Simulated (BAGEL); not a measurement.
# C5H10 (cyclopentane): HF/def2-SVP (density fitting with cc-pvqz-jkfit)

Aim: the vertical singlet–triplet gap of C5H10 (cyclopentane) at HF/def2-SVP (density fitting with cc-pvqz-jkfit), from 2 runs. 

The calculation is run with BAGEL 1.2.2.

2 further runs of the same task are left out: 1 that didn't finish, 1 set aside as unsound or not needed.

### 1 The system as given

C5H10: 15 atoms, total charge 0, spin state singlet. As SMILES, `C1CCCC1`. Geometry: relaxed at PBE0-D4/def2-TZVP. This is one conformer, not always the lowest.

Bond lengths: C1–C2 1.523 Å, C2–C3 1.528 Å, C3–C4 1.543 Å, C1–C5 1.528 Å, C4–C5 1.543 Å, C1–H6 1.092 Å, C1–H7 1.096 Å, C2–H8 1.096 Å, C2–H9 1.092 Å, C3–H10 1.094 Å, C3–H11 1.092 Å, C4–H12 1.092 Å, C4–H13 1.092 Å, C5–H14 1.092 Å, C5–H15 1.094 Å. Some angles: C1–C2–C3 103.1°, C2–C1–C5 103.1°, C2–C3–C4 105.2°, C3–C4–C5 105.9°, C1–C5–C4 105.1°, C1–C2–H8 109.5°, C1–C2–H9 113.6°, C3–C2–H8 110.2°, C3–C2–H9 113.0°, C2–C1–H6 113.6°.

### 2 The energy at HF/def2-SVP (density fitting with cc-pvqz-jkfit)

Input file input.json:

```json
{ "bagel" : [

{
  "title" : "molecule",
  "basis" : "svp",
  "df_basis" : "cc-pvqz-jkfit",
  "angstrom" : "true",
  "geometry" : [
    { "atom" : "C", "xyz" : [      -0.794590,       0.948170,       0.314450 ] },
    { "atom" : "C", "xyz" : [      -0.271830,      -0.143960,       1.238930 ] },
    { "atom" : "C", "xyz" : [       0.988900,      -0.629360,       0.524780 ] },
    { "atom" : "C", "xyz" : [       0.674440,      -0.503780,      -0.980570 ] },
    { "atom" : "C", "xyz" : [      -0.612780,       0.340830,      -1.075540 ] },
    { "atom" : "H", "xyz" : [      -1.826570,       1.239710,       0.522360 ] },
    { "atom" : "H", "xyz" : [      -0.173440,       1.844960,       0.419210 ] },
    { "atom" : "H", "xyz" : [      -1.007220,      -0.954150,       1.300160 ] },
    { "atom" : "H", "xyz" : [      -0.080320,       0.200470,       2.257690 ] },
    { "atom" : "H", "xyz" : [       1.827570,       0.022090,       0.787630 ] },
    { "atom" : "H", "xyz" : [       1.274390,      -1.643240,       0.812310 ] },
    { "atom" : "H", "xyz" : [       0.532290,      -1.483420,      -1.441640 ] },
    { "atom" : "H", "xyz" : [       1.501870,      -0.028800,      -1.511900 ] },
    { "atom" : "H", "xyz" : [      -0.565460,       1.093910,      -1.864690 ] },
    { "atom" : "H", "xyz" : [      -1.467270,      -0.303400,      -1.303200 ] }
  ]
},

{
  "title" : "hf"
},

{
  "title" : "print",
  "file" : "orbitals.molden",
  "orbitals" : "true"
}

]}
```

On the command line:

```bash
BAGEL_NUM_THREADS=1 BAGEL input.json > input.out
```

Log:

```text
* using 1 threads per process

  ===============================================================
  ===============================================================

  *** Geometry ***

  { "atom" : "C", "xyz" : [     -1.501557,      1.791782,      0.594224 ] },
  { "atom" : "C", "xyz" : [     -0.513684,     -0.272045,      2.341238 ] },
  { "atom" : "C", "xyz" : [      1.868750,     -1.189318,      0.991690 ] },
  { "atom" : "C", "xyz" : [      1.274507,     -0.952006,     -1.853009 ] },
  { "atom" : "C", "xyz" : [     -1.157986,      0.644075,     -2.032476 ] },
  { "atom" : "H", "xyz" : [     -3.451717,      2.342712,      0.987117 ] },
  { "atom" : "H", "xyz" : [     -0.327754,      3.486469,      0.792192 ] },
  { "atom" : "H", "xyz" : [     -1.903370,     -1.803082,      2.456946 ] },
  { "atom" : "H", "xyz" : [     -0.151783,      0.378833,      4.266416 ] },
  { "atom" : "H", "xyz" : [      3.453607,      0.041744,      1.488405 ] },
  { "atom" : "H", "xyz" : [      2.408248,     -3.105274,      1.535043 ] },
  { "atom" : "H", "xyz" : [      1.005882,     -2.803258,     -2.724305 ] },
  { "atom" : "H", "xyz" : [      2.838123,     -0.054424,     -2.857077 ] },
  { "atom" : "H", "xyz" : [     -1.068565,      2.067190,     -3.523753 ] },
  { "atom" : "H", "xyz" : [     -2.772738,     -0.573343,     -2.462691 ] },

  Number of auxiliary basis functions:     1040

  Since a DF basis is specified, we compute 2- and 3-index integrals:
    o Being stored without compression. Storage requirement is 0.120 GB

  Number of basis functions:      120
  Number of electrons      :       40

    * METHOD: MOLECULE                             1.17

  *** RHF ***

  === Nuclear Repulsion ===
   188.3676439413

      * DIIS with orbital gradients will be used.

  === RHF iteration (svp) ===
      0       -194.83363603          0.01336510           0.20
      1       -194.98658096          0.00694816           0.20
      2       -195.02128856          0.00146525           0.20
      3       -195.02359497          0.00015667           0.21
      4       -195.02362532          0.00002813           0.20
      5       -195.02362695          0.00000483           0.20
      6       -195.02362699          0.00000117           0.20
      7       -195.02362699          0.00000028           0.20
      8       -195.02362699          0.00000004           0.20
      9       -195.02362699          0.00000001           0.20
     10       -195.02362699          0.00000000           0.20
    * SCF iteration converged.

    * Permanent dipole moment:
           (    0.003116,    -0.002349,    -0.004338) a.u.

    * METHOD: HF                                   2.63

    * METHOD: PRINT                                0.01

  ===============================================================
```

It took 4.2 s on 1 thread of Intel Xeon 6975P-C (Granite Rapids), shared host; peak memory 0.34 GiB.

### 3 The triplet

Input file input.json:

```json
{ "bagel": [

{
  "title": "molecule",
  "basis": "svp",
  "df_basis": "cc-pvqz-jkfit",
  "angstrom": "true",
  "geometry": [
    { "atom": "C", "xyz": [   -0.794590,    0.948170,    0.314450 ] },
    { "atom": "C", "xyz": [   -0.271830,   -0.143960,    1.238930 ] },
    { "atom": "C", "xyz": [    0.988900,   -0.629360,    0.524780 ] },
    { "atom": "C", "xyz": [    0.674440,   -0.503780,   -0.980570 ] },
    { "atom": "C", "xyz": [   -0.612780,    0.340830,   -1.075540 ] },
    { "atom": "H", "xyz": [   -1.826570,    1.239710,    0.522360 ] },
    { "atom": "H", "xyz": [   -0.173440,    1.844960,    0.419210 ] },
    { "atom": "H", "xyz": [   -1.007220,   -0.954150,    1.300160 ] },
    { "atom": "H", "xyz": [   -0.080320,    0.200470,    2.257690 ] },
    { "atom": "H", "xyz": [    1.827570,    0.022090,    0.787630 ] },
    { "atom": "H", "xyz": [    1.274390,   -1.643240,    0.812310 ] },
    { "atom": "H", "xyz": [    0.532290,   -1.483420,   -1.441640 ] },
    { "atom": "H", "xyz": [    1.501870,   -0.028800,   -1.511900 ] },
    { "atom": "H", "xyz": [   -0.565460,    1.093910,   -1.864690 ] },
    { "atom": "H", "xyz": [   -1.467270,   -0.303400,   -1.303200 ] }
  ]
},
{ "title": "uhf", "nopen": 2 },
{ "title": "print", "file": "orbitals.molden", "orbitals": "true" }

]}
```

On the command line:

```bash
BAGEL_NUM_THREADS=1 BAGEL input.json > input.out
```

Log:

```text
* using 1 threads per process

  ===============================================================
  ===============================================================

  *** Geometry ***

  { "atom" : "C", "xyz" : [     -1.501557,      1.791782,      0.594224 ] },
  { "atom" : "C", "xyz" : [     -0.513684,     -0.272045,      2.341238 ] },
  { "atom" : "C", "xyz" : [      1.868750,     -1.189318,      0.991690 ] },
  { "atom" : "C", "xyz" : [      1.274507,     -0.952006,     -1.853009 ] },
  { "atom" : "C", "xyz" : [     -1.157986,      0.644075,     -2.032476 ] },
  { "atom" : "H", "xyz" : [     -3.451717,      2.342712,      0.987117 ] },
  { "atom" : "H", "xyz" : [     -0.327754,      3.486469,      0.792192 ] },
  { "atom" : "H", "xyz" : [     -1.903370,     -1.803082,      2.456946 ] },
  { "atom" : "H", "xyz" : [     -0.151783,      0.378833,      4.266416 ] },
  { "atom" : "H", "xyz" : [      3.453607,      0.041744,      1.488405 ] },
  { "atom" : "H", "xyz" : [      2.408248,     -3.105274,      1.535043 ] },
  { "atom" : "H", "xyz" : [      1.005882,     -2.803258,     -2.724305 ] },
  { "atom" : "H", "xyz" : [      2.838123,     -0.054424,     -2.857077 ] },
  { "atom" : "H", "xyz" : [     -1.068565,      2.067190,     -3.523753 ] },
  { "atom" : "H", "xyz" : [     -2.772738,     -0.573343,     -2.462691 ] },

  Number of auxiliary basis functions:     1040

  Since a DF basis is specified, we compute 2- and 3-index integrals:
    o Being stored without compression. Storage requirement is 0.120 GB

  Number of basis functions:      120
  Number of electrons      :       40

    * METHOD: MOLECULE                             1.14

  *** Open-shell HF ***

  === Nuclear Repulsion ===
   188.3676439413

      * DIIS with orbital gradients will be used.

  === UHF iteration (svp) ===
      0       -194.43973504          0.02312875           0.41
      1       -194.59094026          0.01266065           0.41
      2       -194.61876949          0.00683159           0.40
      3       -194.62979129          0.00127156           0.41
      4       -194.63384579          0.00094115           0.40
      5       -194.63589929          0.00089907           0.40
      6       -194.63986323          0.00082411           0.41
      7       -194.64546686          0.00058434           0.40
      8       -194.64609568          0.00059896           0.41
      9       -194.64760650          0.00018699           0.40
     10       -194.64768432          0.00016058           0.41
     11       -194.64771728          0.00019325           0.40
     12       -194.64785311          0.00014579           0.40
     13       -194.64793819          0.00014534           0.41
     14       -194.64793961          0.00014540           0.40
     15       -194.64792266          0.00014388           0.41
     16       -194.64794754          0.00010945           0.41
     17       -194.64798353          0.00006055           0.40
     18       -194.64800133          0.00003448           0.41
     19       -194.64800563          0.00001760           0.40
     20       -194.64800711          0.00001002           0.41
     21       -194.64800740          0.00000887           0.41
     22       -194.64800766          0.00000852           0.41
     23       -194.64800767          0.00000858           0.40
     24       -194.64800759          0.00000819           0.41
     25       -194.64800762          0.00000789           0.41
     26       -194.64800771          0.00000740           0.40
     27       -194.64800779          0.00000751           0.41
     28       -194.64800779          0.00000754           0.40
     29       -194.64800783          0.00000767           0.41
     30       -194.64800770          0.00000716           0.40
     31       -194.64800748          0.00000584           0.40
     32       -194.64800726          0.00000349           0.41
     33       -194.64800724          0.00000292           0.40
     34       -194.64800723          0.00000263           0.41
     35       -194.64800725          0.00000245           0.40
     36       -194.64800726          0.00000235           0.41
     37       -194.64800729          0.00000229           0.40
     38       -194.64800730          0.00000231           0.41
     39       -194.64800730          0.00000228           0.41
     40       -194.64800729          0.00000216           0.41
     41       -194.64800728          0.00000193           0.41
     42       -194.64800728          0.00000167           0.40
     43       -194.64800728          0.00000157           0.41
     44       -194.64800729          0.00000128           0.41
     45       -194.64800729          0.00000111           0.41
     46       -194.64800729          0.00000112           0.41
     47       -194.64800729          0.00000110           0.41
     48       -194.64800729          0.00000096           0.41
     49       -194.64800728          0.00000059           0.41
     50       -194.64800728          0.00000042           0.41
     51       -194.64800728          0.00000025           0.41
     52       -194.64800728          0.00000016           0.40
     53       -194.64800728          0.00000014           0.41
     54       -194.64800728          0.00000011           0.40
     55       -194.64800728          0.00000009           0.40
     56       -194.64800728          0.00000009           0.40
     57       -194.64800728          0.00000009           0.41
     58       -194.64800728          0.00000009           0.40
     59       -194.64800728          0.00000008           0.41
     60       -194.64800728          0.00000008           0.41
     61       -194.64800728          0.00000008           0.40
     62       -194.64800728          0.00000007           0.41
     63       -194.64800728          0.00000007           0.40
     64       -194.64800728          0.00000007           0.41
     65       -194.64800728          0.00000007           0.40
     66       -194.64800728          0.00000006           0.41
     67       -194.64800728          0.00000005           0.40
     68       -194.64800728          0.00000004           0.41
     69       -194.64800728          0.00000003           0.40
     70       -194.64800728          0.00000003           0.40
     71       -194.64800728          0.00000002           0.41
     72       -194.64800728          0.00000002           0.40
     73       -194.64800728          0.00000002           0.41
     74       -194.64800728          0.00000002           0.40
     75       -194.64800728          0.00000002           0.40
     76       -194.64800728          0.00000002           0.40
     77       -194.64800728          0.00000001           0.40
     78       -194.64800728          0.00000001           0.41
    * SCF iteration converged.

    * S^2 (UHF) is 2.0114

    * Permanent dipole moment:
           (    0.492072,    -0.371274,    -0.718584) a.u.

    * METHOD: UHF                                 32.45

    * METHOD: PRINT                                0.01

  ===============================================================
```

It took 34 s on 1 thread of Intel Xeon 6975P-C (Granite Rapids), shared host; peak memory 0.34 GiB.

### 4 Summary of results

Level: HF/def2-SVP (density fitting with cc-pvqz-jkfit).

| quantity | value |
| --- | --- |
| singlet: total energy | -195.02363 Eh |
| singlet: dipole moment | 0.01 D |
| singlet: HOMO energy | -12.24 eV |
| singlet: LUMO energy | 4.61 eV |
| singlet: HOMO–LUMO gap | 16.85 eV |
| triplet: total energy | -194.64801 Eh |
| triplet: dipole moment | 2.41 D |
| triplet: ⟨S²⟩ | 2.011 |
| vertical energy of the triplet above the singlet | 10.221 eV |

**Reading.** At this shape the triplet lies 10.22 eV (236 kcal/mol) above the singlet.
